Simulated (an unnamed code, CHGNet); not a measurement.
For chalcopyrite AgAlSe2, the machine-learned potential CHGNet-r²SCAN (trained on r²SCAN data) gives:

* **lattice constant a**: 6.128 Å
* **lattice parameter c**: 10.353 Å
* **enthalpy of formation**: -0.757 eV/atom

What does r²SCAN (plane waves, PAW; the unnamed code) give for the same quantities?


- lattice constant a: 6.003 Å (drops by 2.0 %)
- lattice parameter c: 10.929 Å (rises by 5.6 %)
- formation enthalpy: -0.740 eV/atom (moves by +0.017 eV/atom)

Changes are worked out from the printed values.

Unless a cell is named, each level is at its own relaxed cell (CHGNet-r²SCAN 24.30, r²SCAN 24.61 Å³/atom).

Caveats: an element that serves as reference relaxed to a cell well above its measured volume (r²SCAN). The unnamed code's density-functional and Hartree–Fock values are scalar-relativistic unless marked +SOC, with PAW data made under PBE.
